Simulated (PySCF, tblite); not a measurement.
Isomers of C4H8N2, one GFN2-xTB conformer each. Single-point energies are computed at PBE0/pcSseg-1 (PySCF, gas phase, no added dispersion term), electronic only.

Task: Rank them by PBE0/pcSseg-1 energy, lowest first (kcal/mol).
A. `[CH2:1]=[N:2]/[N:3]=[CH:4]\[CH2:5][CH3:6]` with C1–N2–N3–C4 -103°, N3–C4–C5–C6 128°
B. `[CH3:1][N:2]1[CH2:3][CH2:4][CH:5]=[N:6]1` with C1–N2–C3–C4 154°, N2–C3–C4–C5 -11°, C3–C4–C5–N6 6°, C1–N2–N6–C5 -152°
C. `[CH2:1]=[N:2][N:3]=[C:4]([CH3:5])[CH3:6]` with C1–N2–N3–C4 99°

Result: B (0.0), C (11.5), A (18.1).

GFN2-xTB itself gives, in the same order: 0.0, 15.0, 20.3. Both levels put the same isomer lowest; measured from each level's own lowest isomer, the values differ by up to 3.5 kcal/mol (C=NN=C(C)C: 15.0 against 11.5).

Task: Which frontier levels, dipoles and rotational constants go with these structures?

Result: 
```csv
SMILES,"HOMO (eV, PBE0/pcSseg-1)",LUMO (eV),dipole (D),"A, B, C (MHz)"
CN1CCC=N1,-5.69,0.52,2.12,"7556, 3529, 2559"
C=NN=C(C)C,-6.70,-0.08,2.15,"7753, 2294, 1901"
C=N/N=C\CC,-6.85,-0.23,2.06,"8658, 1899, 1710"
```

Task: What happens when harmonic zero-point energies from GFN2-xTB frequencies are added?

Result: 
```tsv
SMILES	ZPE (kcal/mol)	electronic (kcal/mol)	with ZPE (kcal/mol)
CN1CCC=N1	74.1	0.0	0.0
C=NN=C(C)C	71.8	11.5	9.2
C=N/N=C\CC	72.5	18.1	16.5
```

The zero-point energies span 2.3 kcal/mol. The order is unchanged.

Wall-clock times with 14 atoms in the input, where recorded: PBE0/pcSseg-1 NMR shielding in PySCF (3 runs), 12 to 39 s each. They ran on one thread of Arm Neoverse V1 or Intel Xeon Platinum 8488C (where recorded). Each time covers all that its run computed. Some hosts were shared with other jobs, which can slow a run.
